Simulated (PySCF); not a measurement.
Gas-phase reaction: 5 H2SiO + 2 CH3COOH → 3 SiO(OH)2 + 2 vinylsilane

Method: PySCF energies plus ideal-gas RRHO corrections (1 bar). † marks an energy on the PBE0/def2-TZVP geometry and frequencies; other levels use their own. 6-31G* has spherical d functions here. All species are closed-shell singlets. B3LYP is the form with VWN-RPA correlation. H2SiO, SiO(OH)2: computed as isolated molecules; such fragments, hydroxides, amides, oligomers or adducts are transient or little studied in the gas.

HF/def2-TZVP† gives ΔH°(298 K) = -885 kJ.

Problem. What do BLYP/def2-TZVP†, B3LYP/6-31G*, PBE0/def2-SVP† give?

Solution. BLYP/def2-TZVP†: -709 kJ; B3LYP/6-31G*: -650 kJ; PBE0/def2-SVP†: -728 kJ. For scale, ΔH°(298 K) is -885 kJ at this level, -849 kJ at ωB97M-V/def2-TZVP†, and runs from -907 to -645 kJ over the 19 levels computed.
